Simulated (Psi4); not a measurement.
# CH3O (SMILES [CH2]O): UB2PLYP/def2-TZVPP (density fitting for correlation)

What is the vertical ionisation energy of CH3O at UB2PLYP/def2-TZVPP (density fitting for correlation)? 

The results are computed with Psi4 1.11.

1 further run of the same task is left out (set aside as unsound or not needed).

**1. The system as given**

CH3O: 5 atoms, total charge 0, spin state doublet. SMILES: `[CH2]O`. Geometry: relaxed at PBE0-D4/def2-TZVP. This is one conformer, not always the lowest.

Bond lengths: C1–O2 1.357 Å, C1–H3 1.080 Å, C1–H4 1.084 Å, O2–H5 0.960 Å. Angles: C1–O2–H5 109.6°, O2–C1–H3 113.9°, O2–C1–H4 119.2°, H3–C1–H4 121.2°.

**2. The energy at UB2PLYP/def2-TZVPP (density fitting for correlation)**

Input file calc.inp:

```
memory 1600 MB

molecule geom {
  0 2
  C     -0.327200    -0.313600     0.020200
  O      0.269400     0.900700     0.120200
  H     -1.375200    -0.266500    -0.236200
  H      0.274300    -1.179600    -0.230000
  H      1.208500     0.785300     0.284400
  symmetry c1
}

set basis def2-TZVPP
set reference uks
set puream true
set e_convergence 1e-09
set d_convergence 1e-08
set scf_type pk
set dft_radial_points 99
set dft_spherical_points 590
set num_frozen_docc 2
set maxiter 200

energy_value, wavefunction = energy('b2plyp', return_wfn=True)
```

Started as:

```bash
$ psi4 calc.inp calc.out -n 1
```

calc.out, shortened:

```text
[...]
  Running in c1 symmetry.
[...]
  Nuclear repulsion =   35.444448525941397
[...]
  Multiplicity = 2
[...]
  Nalpha       = 9
  Nbeta        = 8
[...]
    Number of basis functions: 104
[...]
   @UKS iter   1:  -114.80054428563470   -4.81872e-01   4.52495e-03 DIIS/ADIIS
[...]
   @UKS iter  12:  -114.89564082200066   -1.86304e-11   7.79306e-09 DIIS
[...]
   @S^2 Observed:                7.565662550E-01
[...]
    Orbital Energies [Eh]
    ---------------------
    Alpha Occupied:
       1A    -19.758831     2A    -10.659463     3A     -1.206229
       4A     -0.778096     5A     -0.613862     6A     -0.530223
       7A     -0.492204     8A     -0.430545     9A     -0.243292
    Alpha Virtual:
      10A      0.068973    11A      0.121646    12A      0.163526
      13A      0.203471    14A      0.260842    15A      0.264998
      16A      0.312065    17A      0.407094    18A      0.444932
      19A      0.509217    20A      0.515427    21A      0.539018
      22A      0.556835    23A      0.589032    24A      0.655841
      25A      0.773801    26A      0.780204    27A      0.819314
[...]
  @UKS Final Energy:  -114.89564082200066
   => Energetics <=
    Nuclear Repulsion Energy =             35.4444485259413966
    One-Electron Energy =                -226.4668097786430963
    Two-Electron Energy =                  83.3634521548007115
    DFT Exchange-Correlation Energy =      -7.2367317240996716
    Empirical Dispersion Energy =           0.0000000000000000
    VV10 Nonlocal Energy =                  0.0000000000000000
    Total Energy =                       -114.8956408220006580
[...]
 Multipole Moments:
 ------------------------------------------------------------------------------------
     Multipole            Electronic (a.u.)      Nuclear  (a.u.)        Total (a.u.)
 ------------------------------------------------------------------------------------
 L = 1.  Multiply by 2.5417464519 to convert [e a0] to [Debye]
 Dipole X            :          0.4385671            0.0575651            0.4961322
 Dipole Y            :          1.1827866           -1.5213435           -0.3385569
 Dipole Z            :          0.2817324           -0.3498463           -0.0681138
 Magnitude           :                                                    0.6044894
[...]
```

Wall time 32 s (1 thread of AMD EPYC 7R43 (Zen 3), shared host); peak memory 0.64 GiB.

**3. The singlet cation**

Input file calc.py:

```python
import psi4

psi4.set_memory('1600 MB')
psi4.set_num_threads(1)
psi4.core.set_output_file('run.log', False)

molecule = psi4.geometry("""
1 1
C     -0.327200    -0.313600     0.020200
O      0.269400     0.900700     0.120200
H     -1.375200    -0.266500    -0.236200
H      0.274300    -1.179600    -0.230000
H      1.208500     0.785300     0.284400
symmetry c1
""")

psi4.set_options({
    'basis': 'def2-TZVPP',
    'puream': True,
    'e_convergence': 1e-09,
    'd_convergence': 1e-08,
    'scf_type': 'pk',
    'dft_radial_points': 99,
    'dft_spherical_points': 590,
    'num_frozen_docc': 2,
})

e_tot = psi4.energy("b2plyp")
print(f'total energy {e_tot:.8f} hartree = {e_tot * 27.211386:.5f} eV')
```

Started as:

```bash
$ python calc.py
```

run.log, shortened:

```text
[...]
  Running in c1 symmetry.
[...]
  Nuclear repulsion =   35.444448525941397
[...]
  Multiplicity = 1
[...]
  Nalpha       = 8
  Nbeta        = 8
[...]
    Number of basis functions: 104
[...]
   @RKS iter   1:  -114.56707918647497   -2.48407e-01   2.98962e-03 DIIS/ADIIS
[...]
   @RKS iter  11:  -114.60300607345437   -4.12115e-12   3.60775e-09 DIIS
[...]
    Orbital Energies [Eh]
    ---------------------
    Doubly Occupied:
       1A    -20.120791     2A    -11.074027     3A     -1.541300
       4A     -1.103946     5A     -0.949077     6A     -0.869490
       7A     -0.783093     8A     -0.758704
[...]
  @RKS Final Energy:  -114.60300607345437
   => Energetics <=
    Nuclear Repulsion Energy =             35.4444485259413966
    One-Electron Energy =                -220.6141371248415908
    Two-Electron Energy =                  77.6255864714833308
    DFT Exchange-Correlation Energy =      -7.0589039460375007
    Empirical Dispersion Energy =           0.0000000000000000
    VV10 Nonlocal Energy =                  0.0000000000000000
    Total Energy =                       -114.6030060734543667
[...]
 Multipole Moments:
 ------------------------------------------------------------------------------------
     Multipole            Electronic (a.u.)      Nuclear  (a.u.)        Total (a.u.)
 ------------------------------------------------------------------------------------
 L = 1.  Multiply by 2.5417464519 to convert [e a0] to [Debye]
 Dipole X            :          0.1167035            0.0575651            0.1742685
 Dipole Y            :          0.3934555           -1.5213435           -1.1278881
 Dipole Z            :          0.2896168           -0.3498463           -0.0602295
 Magnitude           :                                                    1.1428598
[...]
```

On the terminal:

```text
total energy -114.73120199 hartree = -3121.99502 eV
```

Wall time 19 s (1 thread of AMD EPYC 7R43 (Zen 3), shared host); peak memory 0.64 GiB.

**4. Results**

At UB2PLYP/def2-TZVPP (density fitting for correlation), 2 core orbitals frozen:

```
                                                              quantity          value
                                            doublet CH3O: total energy  -115.02309 Eh
doublet CH3O: HOMO energy (SCF part's orbitals) (highest over α and β)       -6.62 eV
 doublet CH3O: LUMO energy (SCF part's orbitals) (lowest over α and β)        1.06 eV
                                                    doublet CH3O: ⟨S²⟩          0.757
                                          singlet cation: total energy  -114.73120 Eh
                     singlet cation: HOMO energy (SCF part's orbitals)      -20.65 eV
                     singlet cation: LUMO energy (SCF part's orbitals)       -9.26 eV
                   singlet cation: HOMO–LUMO gap (SCF part's orbitals)       11.39 eV
                    vertical ionisation energy (to the singlet cation)       7.943 eV
```

**Reading.** Removing an electron at fixed nuclei costs 7.94 eV (183 kcal/mol). Only the singlet of the ionised species was computed; a triplet could lie lower.
